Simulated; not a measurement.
**One arrangement of a pair**

The pair of C2H4 (SMILES C=C, atoms 1–6) and Cl2 (SMILES ClCl, atoms 7–8), both closed shells, in one local arrangement (a lower one may exist), relaxed at PBE0-D4/def2-TZVP:

```xyz
8
angstrom
C -0.0416 -0.5508 -1.0358
C 0.1066 0.7605 -0.8863
H 0.8122 -1.2176 -1.0836
H -1.0223 -1.0060 -1.1196
H -0.7471 1.4276 -0.8421
H 1.0873 1.2161 -0.8061
Cl -0.1316 -0.4233 3.8845
Cl -0.0635 -0.2063 1.8889
```

Computed with an electronic-structure code (basis: def2-TZVPPD, with def2-QZVPPD for the basis limit); correlated methods freeze the cores. Extrapolation: Hartree–Fock as exp(−7.88 √X), correlation as X^−2.97. Interaction energies count from these two fragments, frozen as in the pair, with the counterpoise correction; negative means bound.

(1) What is the interaction energy by CCSD(T) at an estimated basis limit (MP2 extrapolated from triple and quadruple zeta, plus CCSD(T) − MP2 in triple zeta)? (To be estimated.)

No T1 diagnostic of these runs exceeds 0.011.

## Answers

(1) Computed: -9.4 kJ/mol. Hartree–Fock alone gives 10.1 kJ/mol at the basis limit, so without correlation the pair would not bind at this distance. Plain CCSD(T) in triple zeta gives -5.7 kJ/mol; the step to the limit is large here, so the limit is uncertain. It counts from the two fragments frozen as in the pair.

Basis-set superposition shift (counterpoise-corrected less uncorrected): CCSD(T) 4.6; MP2 4.4; HF 1.1; PBE0-D4 1.0; wB97M-V 0.8 kJ/mol.

For scale, one of the runs: CCSD(T)/def2-TZVPPD, 244 basis functions (an equivalent command: `dft run in.yaml --threads 4`). Time: 2 min of wall clock on 4 CPU threads; the host was shared. Peak host memory: 4.6 GiB.
